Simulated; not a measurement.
The molecule SiO, closed-shell singlet (the spin of the measured ground state).

D_e counts from the fitted minimum to each atom's lowest state at the same level, without counterpoise. The singlet is restricted.

Frozen-core correlation. CBS: X⁻³ extrapolation of the correlation energy, Hartree–Fock from the larger set.

Codes used: the program with Gaussian orbitals. Values without a source in brackets are computed.

PBE/def2-TZVPP gives 195.77 kcal/mol for the bond energy D_e.

### Question
How do the other levels lie against it? Give each less PBE: r2SCAN/def2-TZVPP, PBE0/def2-TZVPP, wB97M-V/def2-TZVPP, B2PLYP/def2-TZVPP, CCSD(T)/CBS(def2-TZVPP, def2-QZVPP).

### Answer
r2SCAN/def2-TZVPP -8.47; PBE0/def2-TZVPP -13.62; wB97M-V/def2-TZVPP -3.40; B2PLYP/def2-TZVPP -5.90; CCSD(T)/CBS(def2-TZVPP, def2-QZVPP) -4.93 kcal/mol. 0 of 5 lie above PBE; the widest gap is to PBE0/def2-TZVPP.
